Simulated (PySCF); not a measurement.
# C2H2S (SMILES C#CS): PBE0/def2-SVPD

What is the vertical electron affinity of C2H2S at PBE0/def2-SVPD? Input form: a Python script.

The results are computed with PySCF 2.14.0.

2 further runs of the same task are left out: 2 set aside as unsound or not needed. Runs told in other sessions of the task aren't counted.

## 1. The molecule

C2H2S: 5 atoms, total charge 0, spin state singlet. As SMILES, `C#CS`. The shape is that of a PBE0-D4/def2-TZVP optimisation.

Bond lengths: C1–C2 1.204 Å, C2–S3 1.679 Å, C1–H4 1.064 Å, S3–H5 1.346 Å. Angles: C1–C2–S3 175.2°, C2–C1–H4 179.3°, C2–S3–H5 96.7°.

## 2. The energy at PBE0/def2-SVPD

Contents of calc.py:

```python
from pyscf import gto, dft

molecule = gto.Mole()
molecule.atom = '''
C     -2.261624    -0.646286     0.003590
C      0.001323    -0.422732     0.049322
S      3.172661    -0.373410     0.157603
H     -4.264734    -0.819007    -0.041196
H      3.446671     2.122351    -0.247554
'''
molecule.max_memory = 1860
molecule.basis = 'def2-svpd'
molecule.verbose = 3
molecule.unit = 'bohr'
molecule.build()

ks = dft.RKS(molecule)
ks.xc = 'pbe0'
ks.grids.level = 5
ks.conv_tol = 1e-10
ks.kernel()
if not ks.converged:
    ks = ks.newton().run(ks.mo_coeff, ks.mo_occ)

e_tot = ks.e_tot
print('E(%s) = %.9f' % ('PBE0', e_tot))
```

Started as:

```
OMP_NUM_THREADS=1 python calc.py
```

What it wrote:

```text
converged SCF energy = -475.110181347573
E(PBE0) = -475.110181348
```

Run time: 11 s. Hardware: 1 thread of Arm Neoverse V2, shared host; peak memory 0.4 GiB.

## 3. The doublet anion at the same level

Contents of input.py:

```python
from pyscf import gto, dft

mol = gto.Mole()
mol.atom = '''
C       -1.196800      -0.342000       0.001900
C        0.000700      -0.223700       0.026100
S        1.678900      -0.197600       0.083400
H       -2.256800      -0.433400      -0.021800
H        1.823900       1.123100      -0.131000
'''
mol.verbose = 4
mol.spin = 1
mol.charge = -1
mol.basis = 'def2-svpd'
mol.max_memory = 1860
mol.build()

mf = dft.UKS(mol)
mf.xc = 'pbe0'
mf.grids.level = 5
mf.conv_tol = 1e-10
mf.kernel()
if not mf.converged:
    mf = mf.newton().run(mf.mo_coeff, mf.mo_occ)

etot = mf.e_tot
print('E = %.10f Eh' % etot)
```

Started as:

```
OMP_NUM_THREADS=1 python input.py
```

What it wrote:

```text
PySCF version 2.14.0

[INPUT] num. atoms = 5
[INPUT] num. electrons = 31
[INPUT] charge = -1
[INPUT] spin (= nelec alpha-beta = 2S) = 1
[INPUT] symmetry False subgroup None
[INPUT] Mole.unit = angstrom
[INPUT] Symbol           X                Y                Z      unit          X                Y                Z       unit  Magmom
[INPUT]  1 C     -1.196800000000  -0.342000000000   0.001900000000 AA   -2.261624225879  -0.646286334601   0.003590479637 Bohr   0.0
[INPUT]  2 C      0.000700000000  -0.223700000000   0.026100000000 AA    0.001322808287  -0.422731734065   0.049321851851 Bohr   0.0
[INPUT]  3 S      1.678900000000  -0.197600000000   0.083400000000 AA    3.172661190532  -0.373409882214   0.157603158789 Bohr   0.0
[INPUT]  4 H     -2.256800000000  -0.433400000000  -0.021800000000 AA   -4.264733917918  -0.819007302386  -0.041196029516 Bohr   0.0
[INPUT]  5 H      1.823900000000   1.123100000000  -0.131000000000 AA    3.446671478594   2.122351410499  -0.247554122318 Bohr   0.0

nuclear repulsion = 78.9993816132217
number of shells = 35
number of NR pGTOs = 125
number of NR cGTOs = 83
basis = def2-svpd
ecp = {}

[... 33 lines left out ...]
WARN: HOMO -0.0546893747918524 >= LUMO -0.0546893747918511
[... 78 lines left out ...]
converged SCF energy = -475.064237075219  <S^2> = 0.75133273  2S+1 = 2.0013323
E = -475.0642370752 Eh
```

Run time: 31 s. Hardware: 1 thread of Arm Neoverse V2, shared host; peak memory 0.42 GiB.

## 4. Summary of results

Level: PBE0/def2-SVPD.

| quantity | value |
| --- | --- |
| singlet C2H2S: total energy | -475.11018 Eh |
| singlet C2H2S: dipole moment | 0.85 D |
| singlet C2H2S: HOMO energy | -7.02 eV |
| singlet C2H2S: LUMO energy | -0.34 eV |
| singlet C2H2S: HOMO–LUMO gap | 6.68 eV |
| doublet anion: total energy | -475.06424 Eh |
| doublet anion: HOMO energy (highest over α and β) | 2.72 eV |
| doublet anion: LUMO energy (lowest over α and β) | 4.33 eV |
| doublet anion: ⟨S²⟩ | 0.751 |
| vertical electron affinity (to the doublet anion) | -1.250 eV |

The anion lies 1.25 eV (29 kcal/mol) above the neutral: the electron isn't bound at this level, and such a value depends on the basis. Mulliken charges (singlet C2H2S) run from -0.88 on C1 to +1.14 on C2; in a basis this large or diffuse they mean little. The HOMO (doublet anion) lies at positive energy, 2.72 eV, from the functional's self-interaction, a short basis or an electron that isn't bound; only total energies against the neutral tell.
